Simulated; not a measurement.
A run for the program: U-CAM-B3LYP/def2-TZVPP on CH, 2S+1 = 2, a spin state set in the input, which need not be the lowest, a point of a bond scan (R = 1.126 Å).

Input:
```yaml
crystal:
  periodic: [false, false, false]
  atoms:
    - {symbol: H, position_ang: [0.00000000, 0.00000000, 0.00000000]}
    - {symbol: C, position_ang: [0.00000000, 0.00000000, 1.12619500]}
basis:
  gaussian:
    orbitals: def2-TZVPP
    pivot_positions_ang: [[0.00000000, 0.00000000, 0.00000000], [0.00000000, 0.00000000, 1.12619500]]
hamiltonian:
  xc: {name: CAM-B3LYP}
magnetization: {spin_polarized: true, initial_magnetization: 1}
output: {forces: true, orbitals: {seedname: ./end}}
```

Output:

```
WARN dft: RAYON_NUM_THREADS=1 ignored (pool sized by the plan → 1); use --threads N
Functional definition: CAM-B3LYP
integrals: 0.00 GiB planned
239 factors; their error is unknown
integrals: 0.04 GiB planned
72 factors; integrals over basis functions are off by at most 2.9e-5 eV
mean field: 0.09 GiB planned
mean field evaluation 1: about -1046.5916 eV, gradient 6.8e0 eV
mean field evaluation 2: about -1046.7893 eV, gradient 3.0e0 eV
mean field evaluation 4: about -1046.8372 eV, gradient 6.8e-2 eV
mean field evaluation 8: about -1046.8310 eV, gradient 2.2e-3 eV
mean field evaluation 16: about -1046.8310 eV, gradient 1.0e-5 eV
mean field -1046.83102873 eV, -38.4703307382 hartree, gradient 1.8e-6 eV, S^2 0.753093; 1 other end points of the search recorded, 0 dependent functions left out
the calculation of the forces begins
reference -1046.83111344 eV, -38.4703338512 hartree; 4, 3 occupied and 41, 42 virtual orbitals, 239 factors
Total energy: -1046.83111344 eV, -38.4703338512 hartree
Atom 0 at     0.000000     0.000000     0.000000 Å, force    -0.000000    -0.000000     0.179874 eV/Å
Atom 1 at     0.000000     0.000000     1.126195 Å, force     0.000000     0.000000    -0.179874 eV/Å
Dipole moment:    -0.000000     0.000000    -0.318804 e Å
```

The run converged.

Cost: around 0.4 core-seconds (rough).
